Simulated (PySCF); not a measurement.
**Structure from 2D NMR**

Compound of formula C₅H₈. Correlations simulated from computed shifts and couplings:

HSQC (one-bond C–H):
| δH | δC | ¹J(C,H) (Hz) |
| --- | --- | --- |
| 4.81 | 76.1 | 173 |
| 1.79 | 23.2 | 134 |

COSY cross peaks (|J| ≥ 2 Hz):
| δH | δH | abs. J (Hz) | bonds |
| --- | --- | --- | --- |
| 4.81 | 1.79 | 3.9 | 5 |

HMBC (two and three bonds, |J| ≥ 2.5 Hz):
| δH | δC [abs. J in Hz] |
| --- | --- |
| 4.81 | 219.1 [3.9], 100.2 [8.4] |
| 1.79 | 219.1 [5.4], 100.2 [6.2], 23.2 [4.6] |

Carbons without hydrogens: δ 219.1, 100.2.

Computational details: B3LYP/pcJ-1 coupling constants (without the spin–dipole term), coordinates at the GFN2-xTB level, shielding tensors at PBE0/pcSseg-1 (GIAO), in PySCF 2.14 (one conformer, equivalent nuclei averaged, gas phase, non-relativistic).

Shifts are taken against calculated references (same method and geometry level): ¹H, ¹³C against TMS.

Exchangeable hydrogens are left out of these lists, and C,H couplings along chains are those of one rotamer, so weak HMBC peaks may be missing or extra.

Work out the connectivity.

Results:

3-methyl-1,2-butadiene.

Numbering as in the mapped SMILES `[CH2:1]=[C:2]=[C:3]([CH3:4])[CH3:5]`. Each H is labelled by its parent atom.

δC 219.1 is C2, a central carbon of an allene. δC 100.2 is C3, a terminal carbon of a cumulated C=C=C unit. δC 76.1 is C1, a terminal carbon of a cumulated C=C=C unit (δH 4.81). δC 23.2 is C4/C5, an allylic methyl carbon (δH 1.79). HMBC from δH 4.81 reaches the proton-free carbons C2, C3. HMBC from δH 1.79 reaches the proton-free carbons C2, C3. COSY links 4.81–1.79.

Shifts are as computed. Against solution values, carbons near 30 ppm lie about +3 ppm off and those near 130 ppm about +5 ppm. Of 1211 compounds with measured shifts, 218 miss one by over three times the rms of a fit or turn the order of signals round; such compounds aren't used in these exercises.

Wall times with 13 atoms in the input: PBE0/pcSseg-1 NMR shielding, 9.5 s; B3LYP/pcJ-1 indirect spin-spin coupling, 18 s. They ran on one thread (processor not recorded). The times give a sense of scale, and aren't a controlled comparison.
